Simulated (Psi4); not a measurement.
# M06-L/aug-cc-pVDZ run of CH4AlCl (SMILES [CH3][AlH][Cl]), part 2 of 2

Psi4 1.11. Earlier steps stand in the parts before.

## Step 3: The doublet anion, same level

Contents of run.py:

```python
import psi4

psi4.set_memory(1600000000)
psi4.set_num_threads(1)
psi4.core.set_output_file('ch4alcl.out', False)

mol = psi4.geometry("""
-1 2
C     -1.34586295     0.98832676    -0.53951681
Al     1.61968426    -0.95752423     0.37340988
Cl     1.31468246    -3.79475903     3.14431530
H     -1.01818444     3.00523146    -0.21240522
H     -3.02053824     0.42651119     0.52477694
H     -1.76141372     0.78196867    -2.55585458
H      4.32728385    -0.57825619    -0.82127497
units bohr
symmetry c1
no_reorient
no_com
""")

psi4.set_options({
    'reference': 'uks',
    'puream': True,
    'e_convergence': 1e-09,
    'd_convergence': 1e-08,
    'scf_type': 'pk',
    'dft_radial_points': 99,
    'dft_spherical_points': 590,
    'maxiter': 200,
})

e_tot, wfn = psi4.gradient("m06-l/aug-cc-pVDZ", return_wfn=True)
psi4.oeprop(wfn, "MULLIKEN_CHARGES", "LOWDIN_CHARGES", "DIPOLE")
print('gradient / Eh bohr^-1')
print(e_tot.np.round(6))
print(f'energy = {wfn.energy():.10f} Eh')
```

Command:

```sh
$ python run.py
```

ch4alcl.out:

```text
gradient() will perform analytic gradient computation.

   => Loading Basis Set <=

    Name: AUG-CC-PVDZ
    Role: ORBITAL
    Keyword: BASIS

         ---------------------------------------------------------
                                   SCF
                              UKS Reference
                        1 Threads,   1525 MiB Core
         ---------------------------------------------------------

  ==> Geometry <==

    Molecular point group: c1
    Full point group: C1

    Geometry (in Bohr), charge = -1, multiplicity = 2:

       Center              X                  Y                   Z               Mass
    ------------   -----------------  -----------------  -----------------  -----------------
         C           -1.345862950000     0.988326760000    -0.539516810000    12.000000000000
         AL           1.619684260000    -0.957524230000     0.373409880000    26.981538530000
         CL           1.314682460000    -3.794759030000     3.144315300000    34.968852682000
         H           -1.018184440000     3.005231460000    -0.212405220000     1.007825032230
         H           -3.020538240000     0.426511190000     0.524776940000     1.007825032230
         H           -1.761413720000     0.781968670000    -2.555854580000     1.007825032230
         H            4.327283850000    -0.578256190000    -0.821274970000     1.007825032230

  Running in c1 symmetry.

  Rotational constants: A =      0.66763  B =      0.05952  C =      0.05521 [cm^-1]
  Rotational constants: A =  20014.91402  B =   1784.39471  C =   1655.00796 [MHz]
  Nuclear repulsion =  125.578319278460981

  Charge       = -1
  Multiplicity = 2
  Electrons    = 41
  Nalpha       = 21
  Nbeta        = 20

  ==> Algorithm <==

  SCF Algorithm Type is PK.
  DIIS enabled.
  MOM disabled.
  Fractional occupation disabled.
  Guess Type is SAD.
  Energy threshold   = 1.00e-09
  Density threshold  = 1.00e-08
  Integral threshold = 1.00e-12

  ==> Primary Basis <==

  Basis Set: AUG-CC-PVDZ
    Blend: AUG-CC-PVDZ
    Number of shells: 51
    Number of basis functions: 113
    Number of Cartesian functions: 119
    Spherical Harmonics?: true
    Max angular momentum: 2

  ==> DFT Potential <==

   => LibXC <=

    Version 7.1.2

   => Composite Functional: M06-L <=

    M06-L Meta-GGA XC Functional

    Deriv               =              1
    GGA                 =           TRUE
    Meta                =           TRUE

    Exchange Hybrid     =          FALSE
    MP2 Hybrid          =          FALSE

   => Exchange Functionals <=

    1.0000   XC_MGGA_X_M06_L

   => Correlation Functionals <=

    1.0000   XC_MGGA_C_M06_L

   => LibXC Density Thresholds  <==

    XC_MGGA_C_M06_L:  1.00E-12
    XC_MGGA_X_M06_L:  1.00E-15

   => Molecular Quadrature <=

    Radial Scheme          =       TREUTLER
    Pruning Scheme         =           NONE
    Nuclear Scheme         =       TREUTLER

    Blocking Scheme        =         OCTREE
    BS radius alpha        =              1
    Pruning alpha          =              1
    Radial Points          =             99
    Spherical Points       =            590
    Total Points           =         393661
    Total Blocks           =           2873
    Max Points             =            256
    Max Functions          =            113
    Weights Tolerance      =       1.00E-15

  ==> Integral Setup <==

  Using in-core PK algorithm.
   Calculation information:
      Number of atoms:                   7
      Number of AO shells:              51
      Number of primitives:            159
      Number of atomic orbitals:       119
      Number of basis functions:       113

      Integral cutoff                 1.00e-12
      Number of threads:                 1

  Performing in-core PK
  Using 41492922 doubles for integral storage.
  We computed 873069 shell quartets total.
  Whereas there are 879801 unique shell quartets.

  ==> DiskJK: Disk-Based J/K Matrices <==

    J tasked:                  Yes
    K tasked:                   No
    wK tasked:                  No
    Memory [MiB]:             1029
    Schwarz Cutoff:          1E-12

  Cached 3.7% of DFT collocation blocks in 0.109 [GiB].

  Minimum eigenvalue in the overlap matrix is 5.5075542083E-04.
  Reciprocal condition number of the overlap matrix is 5.7183808796E-05.
    Using symmetric orthogonalization.

  ==> Pre-Iterations <==

  SCF Guess: Superposition of Atomic Densities via on-the-fly atomic UHF (no occupation information).

   -------------------------
    Irrep   Nso     Nmo
   -------------------------
     A        113     113
   -------------------------
    Total     113     113
   -------------------------

  ==> Iterations <==

                        Total Energy        Delta E     RMS |[F,P]|

   @UKS iter SAD:  -742.57296007635557   -7.42573e+02   0.00000e+00
   @UKS iter   1:  -742.68835558274304   -1.15396e-01   8.10780e-03 DIIS/ADIIS
   @UKS iter   2:  -740.58462064773846    2.10373e+00   1.26903e-02 DIIS/ADIIS
   @UKS iter   3:  -743.11350566546503   -2.52889e+00   2.38710e-03 DIIS/ADIIS
   @UKS iter   4:  -743.17366186358379   -6.01562e-02   1.46650e-03 DIIS/ADIIS
   @UKS iter   5:  -743.19316212892659   -1.95003e-02   3.04851e-04 DIIS/ADIIS
   @UKS iter   6:  -743.19401875012727   -8.56621e-04   1.26461e-04 DIIS/ADIIS
   @UKS iter   7:  -743.19418659227279   -1.67842e-04   4.81557e-05 DIIS
   @UKS iter   8:  -743.19421565060020   -2.90583e-05   1.54135e-05 DIIS
   @UKS iter   9:  -743.19421925479162   -3.60419e-06   6.08671e-06 DIIS
   @UKS iter  10:  -743.19421978160540   -5.26814e-07   1.93128e-06 DIIS
   @UKS iter  11:  -743.19421982524125   -4.36359e-08   1.23735e-06 DIIS
   @UKS iter  12:  -743.19421983434881   -9.10757e-09   7.57972e-07 DIIS
   @UKS iter  13:  -743.19421984019834   -5.84953e-09   1.44657e-07 DIIS
   @UKS iter  14:  -743.19421984070846   -5.10113e-10   6.57012e-08 DIIS
   @UKS iter  15:  -743.19421984078019   -7.17364e-11   4.42286e-08 DIIS
   @UKS iter  16:  -743.19421984080680   -2.66027e-11   1.78904e-08 DIIS
   @UKS iter  17:  -743.19421984081168   -4.88853e-12   5.18864e-09 DIIS
  Energy and wave function converged.

  ==> Post-Iterations <==

   Electrons on quadrature grid:
      Nalpha   =   20.9984870662 ; deviation = -1.513e-03
      Nbeta    =   19.9999976455 ; deviation = -2.354e-06
      Ntotal   =   40.9984847117 ; deviation = -1.515e-03

   @Spin Contamination Metric:   2.970601463E-03
   @S^2 Expected:                7.500000000E-01
   @S^2 Observed:                7.529706015E-01
   @S   Expected:                5.000000000E-01
   @S   Observed:                5.000000000E-01

    Orbital Energies [Eh]
    ---------------------

    Alpha Occupied:

       1A   -101.016894     2A    -55.624677     3A     -9.896348
       4A     -9.240865     5A     -6.944231     6A     -6.940393
       7A     -6.939953     8A     -3.953465     9A     -2.463204
      10A     -2.460226    11A     -2.455765    12A     -0.623143
      13A     -0.513222    14A     -0.242879    15A     -0.231581
      16A     -0.227203    17A     -0.162981    18A     -0.157142
      19A     -0.154160    20A     -0.111746    21A      0.061590

    Alpha Virtual:

      22A      0.082352    23A      0.086874    24A      0.091994
      25A      0.099526    26A      0.126736    27A      0.131378
      28A      0.137480    29A      0.152878    30A      0.183017
      31A      0.188521    32A      0.192452    33A      0.214174
      34A      0.223152    35A      0.228644    36A      0.231851
      37A      0.233309    38A      0.240712    39A      0.253491
      40A      0.272783    41A      0.283742    42A      0.287442
      43A      0.310509    44A      0.315639    45A      0.338374
      46A      0.350175    47A      0.372269    48A      0.392343
      49A      0.397271    50A      0.427871    51A      0.430026
      52A      0.431075    53A      0.448383    54A      0.451511
      55A      0.454075    56A      0.472004    57A      0.472402
      58A      0.480520    59A      0.524060    60A      0.539889
      61A      0.550209    62A      0.578384    63A      0.578763
      64A      0.593122    65A      0.600872    66A      0.627558
      67A      0.654455    68A      0.654939    69A      0.674241
      70A      0.697597    71A      0.727891    72A      0.752069
      73A      0.754424    74A      0.763225    75A      0.825531
      76A      0.847480    77A      0.859893    78A      0.894676
      79A      0.902388    80A      0.934479    81A      0.984458
      82A      1.001501    83A      1.021328    84A      1.022812
      85A      1.122831    86A      1.192955    87A      1.297767
      88A      1.317064    89A      1.321275    90A      1.332903
      91A      1.368091    92A      1.379032    93A      1.401226
      94A      1.424815    95A      1.559162    96A      1.635713
      97A      1.705028    98A      1.782991    99A      1.883768
     100A      1.931035   101A      1.946126   102A      1.969854
     103A      2.016803   104A      2.031730   105A      2.068866
     106A      2.074940   107A      2.170636   108A      2.318207
     109A      2.424477   110A      2.483707   111A      2.698469
     112A      2.770069   113A      2.779792

    Beta Occupied:

       1A   -101.016675     2A    -55.623724     3A     -9.896547
       4A     -9.240703     5A     -6.944150     6A     -6.939777
       7A     -6.939775     8A     -3.952610     9A     -2.460394
      10A     -2.459729    11A     -2.455257    12A     -0.621678
      13A     -0.512745    14A     -0.236299    15A     -0.231049
      16A     -0.225611    17A     -0.160416    18A     -0.155878
      19A     -0.151601    20A     -0.111631

    Beta Virtual:

      21A      0.103974    22A      0.130915    23A      0.151875
      24A      0.178245    25A      0.185912    26A      0.194074
      27A      0.198529    28A      0.215123    29A      0.221252
      30A      0.229366    31A      0.239290    32A      0.250014
      33A      0.256535    34A      0.262493    35A      0.267649
      36A      0.282715    37A      0.285026    38A      0.294702
      39A      0.308744    40A      0.315169    41A      0.328186
      42A      0.339723    43A      0.361510    44A      0.369231
      45A      0.372004    46A      0.392596    47A      0.396576
      48A      0.403825    49A      0.428304    50A      0.438041
      51A      0.438970    52A      0.454227    53A      0.469793
      54A      0.474141    55A      0.489072    56A      0.497330
      57A      0.510818    58A      0.514167    59A      0.527778
      60A      0.533448    61A      0.550687    62A      0.577656
      63A      0.577963    64A      0.597019    65A      0.608908
      66A      0.627424    67A      0.654433    68A      0.655338
      69A      0.677547    70A      0.705389    71A      0.725843
      72A      0.740026    73A      0.741512    74A      0.745720
      75A      0.831595    76A      0.849747    77A      0.866770
      78A      0.890929    79A      0.905303    80A      0.925082
      81A      0.987257    82A      1.011454    83A      1.019396
      84A      1.028507    85A      1.127604    86A      1.190422
      87A      1.299120    88A      1.319197    89A      1.325757
      90A      1.334410    91A      1.367246    92A      1.377749
      93A      1.402638    94A      1.426027    95A      1.559349
      96A      1.630276    97A      1.702310    98A      1.782348
      99A      1.882030   100A      1.917611   101A      1.946002
     102A      1.966567   103A      2.013450   104A      2.022996
     105A      2.068729   106A      2.075654   107A      2.166950
     108A      2.313370   109A      2.424105   110A      2.484615
     111A      2.702556   112A      2.773689   113A      2.781807

    Final Occupation by Irrep:
              A
    DOCC [    20 ]
    SOCC [     1 ]
    NA   [    21 ]
    NB   [    20 ]

  @UKS Final Energy:  -743.19421984081168

   => Energetics <=

    Nuclear Repulsion Energy =            125.5783192784609810
    One-Electron Energy =               -1282.7359079370953623
    Two-Electron Energy =                 467.9719807763199810
    DFT Exchange-Correlation Energy =     -54.0086119584973829
    Empirical Dispersion Energy =           0.0000000000000000
    VV10 Nonlocal Energy =                  0.0000000000000000
    Total Energy =                       -743.1942198408116838

  UHF NO Occupations:
  HONO-2 :   19  A 1.9998031
  HONO-1 :   20  A 1.9989080
  HONO-0 :   21  A 1.0000000
  LUNO+0 :   22  A 0.0010920
  LUNO+1 :   23  A 0.0001969
  LUNO+2 :   24  A 0.0001048
  LUNO+3 :   25  A 0.0000398

Computation Completed

Properties will be evaluated at   0.000000,   0.000000,   0.000000 [a0]

Properties computed using the SCF density matrix

 Multipole Moments:

 ------------------------------------------------------------------------------------
     Multipole            Electronic (a.u.)      Nuclear  (a.u.)        Total (a.u.)
 ------------------------------------------------------------------------------------

 L = 1.  Multiply by 2.5417464519 to convert [e a0] to [Debye]
 Dipole X            :        -36.0980958           33.8574670           -2.2406288
 Dipole Y            :         68.8532469          -67.3933028            1.4599441
 Dipole Z            :        -52.6533826           52.0058299           -0.6475528
 Magnitude           :                                                    2.7515776

 ------------------------------------------------------------------------------------

	total time  =        137 seconds =       2.28 minutes

         ------------------------------------------------------------
                                   SCF GRAD
         ------------------------------------------------------------

  ==> Geometry <==

    Molecular point group: c1
    Full point group: C1

    Geometry (in Bohr), charge = -1, multiplicity = 2:

       Center              X                  Y                   Z               Mass
    ------------   -----------------  -----------------  -----------------  -----------------
         C           -1.345862950000     0.988326760000    -0.539516810000    12.000000000000
         AL           1.619684260000    -0.957524230000     0.373409880000    26.981538530000
         CL           1.314682460000    -3.794759030000     3.144315300000    34.968852682000
         H           -1.018184440000     3.005231460000    -0.212405220000     1.007825032230
         H           -3.020538240000     0.426511190000     0.524776940000     1.007825032230
         H           -1.761413720000     0.781968670000    -2.555854580000     1.007825032230
         H            4.327283850000    -0.578256190000    -0.821274970000     1.007825032230

  Nuclear repulsion =  125.578319278460981

  ==> Basis Set <==

  Basis Set: AUG-CC-PVDZ
    Blend: AUG-CC-PVDZ
    Number of shells: 51
    Number of basis functions: 113
    Number of Cartesian functions: 119
    Spherical Harmonics?: true
    Max angular momentum: 2

  ==> DirectJKGrad: Integral-Direct SCF Gradients <==

    Gradient:                    1
    J tasked:                  Yes
    K tasked:                   No
    wK tasked:                  No
    Integrals threads:           1
    Schwarz Cutoff:          1E-12

  ==> DFT Potential <==

   => LibXC <=

    Version 7.1.2

   => Composite Functional: M06-L <=

    M06-L Meta-GGA XC Functional

    Deriv               =              1
    GGA                 =           TRUE
    Meta                =           TRUE

    Exchange Hybrid     =          FALSE
    MP2 Hybrid          =          FALSE

   => Exchange Functionals <=

    1.0000   XC_MGGA_X_M06_L

   => Correlation Functionals <=

    1.0000   XC_MGGA_C_M06_L

   => LibXC Density Thresholds  <==

    XC_MGGA_C_M06_L:  1.00E-12
    XC_MGGA_X_M06_L:  1.00E-15

   => Molecular Quadrature <=

    Radial Scheme          =       TREUTLER
    Pruning Scheme         =           NONE
    Nuclear Scheme         =       TREUTLER

    Blocking Scheme        =         OCTREE
    BS radius alpha        =              1
    Pruning alpha          =              1
    Radial Points          =             99
    Spherical Points       =            590
    Total Points           =         393661
    Total Blocks           =           2873
    Max Points             =            256
    Max Functions          =            113
    Weights Tolerance      =       1.00E-15

  -Total Gradient:
     Atom            X                  Y                   Z
    ------   -----------------  -----------------  -----------------
       1        0.002534068435    -0.003891463104     0.002737689957
       2       -0.013091144994    -0.012093277837     0.015594822245
       3        0.003477379243     0.017655212858    -0.017748718446
       4        0.001502602730    -0.002892497813    -0.000950427156
       5        0.004494510780     0.000536074379    -0.001934062222
       6        0.002498470269     0.000217089760     0.002342166271
       7       -0.001386198006     0.000158637060     0.000244782084

	total time  =         39 seconds =       0.65 minutes

Properties will be evaluated at   0.000000,   0.000000,   0.000000 [a0]
OEProp: No title given, name of density matrix used for the following properties is 'SCF alpha density'

 Multipole Moments:

 ------------------------------------------------------------------------------------
     Multipole            Electronic (a.u.)      Nuclear  (a.u.)        Total (a.u.)
 ------------------------------------------------------------------------------------

 L = 1.  Multiply by 2.5417464519 to convert [e a0] to [Debye]
 Dipole X            :        -36.0980958           33.8574670           -2.2406288
 Dipole Y            :         68.8532469          -67.3933028            1.4599441
 Dipole Z            :        -52.6533826           52.0058299           -0.6475528
 Magnitude           :                                                    2.7515776

 ------------------------------------------------------------------------------------
  Mulliken Charges: (a.u.)
   Center  Symbol    Alpha    Beta     Spin     Total
       1     C     2.42856  2.68611 -0.25755  0.88533
       2    AL     7.50309  6.18403  1.31906 -0.68712
       3    CL     8.63909  8.74705 -0.10796 -0.38614
       4     H     0.65989  0.63944  0.02045 -0.29933
       5     H     0.66240  0.65722  0.00519 -0.31962
       6     H     0.66028  0.63952  0.02076 -0.29980
       7     H     0.44669  0.44664  0.00005  0.10668

   Total alpha = 21.00000, Total beta = 20.00000, Total charge = -1.00000

  Lowdin Charges: (a.u.)
   Center  Symbol    Alpha    Beta     Spin     Total
       1     C     3.08756  3.02884  0.05873 -0.11640
       2    AL     7.00845  6.18159  0.82686 -0.19005
       3    CL     8.57718  8.52419  0.05299 -0.10136
       4     H     0.57252  0.55874  0.01378 -0.13126
       5     H     0.56047  0.56065 -0.00018 -0.12111
       6     H     0.57270  0.55875  0.01395 -0.13145
       7     H     0.62112  0.58725  0.03387 -0.20837

  Total alpha = 21.00000, Total beta = 20.00000, Total charge = -1.00000
```

The script printed:

```text
gradient / Eh bohr^-1
[[ 0.002534 -0.003891  0.002738]
 [-0.013091 -0.012093  0.015595]
 [ 0.003477  0.017655 -0.017749]
 [ 0.001503 -0.002892 -0.00095 ]
 [ 0.004495  0.000536 -0.001934]
 [ 0.002498  0.000217  0.002342]
 [-0.001386  0.000159  0.000245]]
energy = -743.1942198408 Eh
```

Wall time 3 min (1 thread of Intel Xeon Platinum 8223CL at 3.00GHz (Skylake/Cascade Lake), shared host); peak memory 0.74 GiB.

## Step 4: Summary of results

The summary covers parts 1 to 2.

At M06-L/aug-cc-pVDZ:

| quantity | value |
| --- | --- |
| singlet CH4AlCl: total energy | -743.20615 Eh |
| singlet CH4AlCl: dipole moment | 1.98 D |
| singlet CH4AlCl: HOMO energy | -7.17 eV |
| singlet CH4AlCl: LUMO energy | -1.47 eV |
| singlet CH4AlCl: HOMO–LUMO gap | 5.71 eV |
| singlet CH4AlCl: largest force on an atom | 0.530 eV/Å |
| doublet anion: total energy | -743.19422 Eh |
| doublet anion: HOMO energy (highest over α and β) | 1.68 eV |
| doublet anion: LUMO energy (lowest over α and β) | 2.24 eV |
| doublet anion: ⟨S²⟩ | 0.753 |
| doublet anion: largest force on an atom | 1.300 eV/Å |
| vertical electron affinity (to the doublet anion) | -0.325 eV |

**Reading.** The anion lies 0.32 eV (31.3 kJ/mol) above the neutral: the electron isn't bound at this level, and such a value depends on the basis. The largest force (singlet CH4AlCl) is 0.53 eV/Å: the shape isn't a stationary point for this species at this level. The HOMO (doublet anion) lies at positive energy, 1.68 eV, as semi-local functionals often give for anions; only total energies tell whether the electron is bound.
